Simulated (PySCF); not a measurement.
## Indirect couplings

Geometry:
| atom | x (Å) | y (Å) | z (Å) |
| --- | --- | --- | --- |
| N1 | -1.665 | 0.170 | 0.495 |
| C2 | -0.937 | 0.694 | -0.647 |
| C3 | 0.132 | -0.303 | -1.100 |
| F4 | -0.505 | -1.390 | -1.678 |
| C5 | 1.028 | -0.815 | 0.040 |
| N6 | 1.891 | 0.185 | 0.629 |
| H7 | -2.094 | -0.716 | 0.246 |
| H8 | -2.404 | 0.808 | 0.767 |
| H9 | -0.447 | 1.626 | -0.347 |
| H10 | -1.577 | 0.915 | -1.519 |
| H11 | 0.739 | 0.144 | -1.900 |
| H12 | 0.390 | -1.221 | 0.827 |
| H13 | 1.653 | -1.620 | -0.358 |
| H14 | 2.453 | 0.641 | -0.083 |
| H15 | 1.338 | 0.891 | 1.101 |

Method: B3LYP/pcJ-1 (spin–dipole term only in couplings to heteroatoms)//GFN2-xTB, PySCF 2.14.0 with density-fitted response routines; isolated molecule, single conformer, non-relativistic. Couplings are averaged over pairs made equivalent by symmetry, fast rotation or ring inversion, so a value needn't be that of the named pair in this geometry, while other rotamers aren't included; one pair stands for each set, and the list holds a selection of those of at least 1.5 Hz over up to four bonds. One-bond C–F couplings come out tens of Hz too large with common functionals.

Isotopes: ¹³C, ¹⁹F, ¹H, ¹⁵N.

```csv
pair,bonds,J (Hz)
"N1, C2",1,-4.3
"N1, H7",1,-67.7
"C2, C3",1,?
"C2, H9",1,140.2
"C2, H10",1,143.6
"C3, F4",1,-233.1
"C3, H11",1,?
"N1, H9",2,?
"C2, F4",2,22.0
"C2, H7",2,-2.5
"C3, H10",2,-4.7
"F4, H11",2,53.1
"H7, H8",2,-8.2
"H9, H10",2,?
"N1, F4",3,2.2
"N1, C5",3,?
"N1, H11",3,-2.2
"C2, H12",3,3.6
"C2, H13",3,2.8
"C3, H7",3,3.6
"F4, H9",3,22.1
"F4, H10",3,8.3
"H7, H9",3,?
"H7, H10",3,?
"H9, H11",3,?
"H10, H11",3,6.6
```

Problem. Estimate the withheld couplings, with signs.

Solution. 
- ¹J(C2,C3) = 39.9 Hz (mean over equivalent pairs that range from 37.9 to 42.0 Hz in this conformer)
- ¹J(C3,H11) = 152.7 Hz (bond length 1.100 Å, sp3 carbon)
- ²J(N1,H9) = -3.1 Hz (angle at C2 108°)
- ²J(H9,H10) = -13.1 Hz (angle at C2 108°)
- ³J(N1,C5) = -1.6 Hz (mean over equivalent pairs that range from -3.3 to 0.2 Hz in this conformer)
- ³J(H7,H9) = 9.8 Hz (mean over equivalent pairs that range from 2.1 to 17.4 Hz in this conformer)
- ³J(H7,H10) = 6.5 Hz (mean over equivalent pairs that range from 2.1 to 17.0 Hz in this conformer)
- ³J(H9,H11) = 3.1 Hz (dihedral angle 56°)

Cost: the B3LYP/pcJ-1 indirect spin-spin coupling run behind this (15 atoms in its input) took 50 s on one thread of Intel Xeon Platinum 8488C, with a peak memory of 0.94 GiB. The host was shared with other jobs.
